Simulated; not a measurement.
Program: an electronic-structure code.

input.yaml

```yaml
crystal:
  periodic: [false, false, false]
  atoms:
    - { symbol: B, position_ang: [-0.005569, -0.197132, 0.240774] }
    - { symbol: Cl, position_ang: [0.227078, 0.812042, 1.819322] }
    - { symbol: H, position_ang: [0.921233, -0.06136, -0.518959] }
    - { symbol: H, position_ang: [-1.107645, -0.050747, -0.226761] }
    - { symbol: "N", position_ang: [0.062455, -1.754473, 0.769435] }
    - { symbol: H, position_ang: [-0.048107, -2.404777, 0.006395] }
    - { symbol: H, position_ang: [0.946425, -1.939523, 1.218356] }
    - { symbol: H, position_ang: [-0.663972, -1.93283, 1.445938] }
basis:
  gaussian: { orbitals: cc-pVDZ }
hamiltonian:
  xc: hf
neb:
  order_check: false
  images: 5
  f_tol: 0.03
  max_iterations: 8
  max_displacement: 0.02
  optimiser: fire
  final_atoms:
    - { symbol: H, position_ang: [-0.19607313, -0.46201223, 2.38095658] }
    - { symbol: H, position_ang: [1.08927484, -1.96228038, 0.66491465] }
    - { symbol: H, position_ang: [-0.54634455, -2.281448, 0.53246717] }
    - { symbol: "N", position_ang: [0.20574074, -1.66308242, 0.30478742] }
    - { symbol: H, position_ang: [-0.99294893, -0.41667227, -1.11983175] }
    - { symbol: H, position_ang: [1.05718605, -0.0165645, -0.95377611] }
    - { symbol: Cl, position_ang: [-0.36977797, -0.07787499, 3.59121126] }
    - { symbol: B, position_ang: [0.08484096, -0.64886522, -0.64622921] }
  initial_path: idpp
```

Run as:

```bash
$ dft run input.yaml --threads 1 --pin off --max-ram 2048MiB --backend cpu --events-out ev --progress --plain --runs-dir out
```

Task: Does this input run?

Result: The input was rejected before any iteration.

```
Error: 6 input errors — fix all and re-run
  1. invalid value for `neb.final_atoms`: atom 0 is H but atom 0 of crystal.atoms is B — the final endpoint must list the same atoms in the same order
  2. invalid value for `neb.final_atoms`: atom 1 is H but atom 1 of crystal.atoms is Cl — the final endpoint must list the same atoms in the same order
  3. invalid value for `neb.final_atoms`: atom 3 is N but atom 3 of crystal.atoms is H — the final endpoint must list the same atoms in the same order
  4. invalid value for `neb.final_atoms`: atom 4 is H but atom 4 of crystal.atoms is N — the final endpoint must list the same atoms in the same order
  5. invalid value for `neb.final_atoms`: atom 6 is Cl but atom 6 of crystal.atoms is H — the final endpoint must list the same atoms in the same order
  6. invalid value for `neb.final_atoms`: atom 7 is B but atom 7 of crystal.atoms is H — the final endpoint must list the same atoms in the same order
```

Time and hardware: the run behind this (8 atoms in its input) lasted 0.03 s of wall time on one thread of Arm Neoverse V1. The host was shared, so the time is rough. The program was a development build.
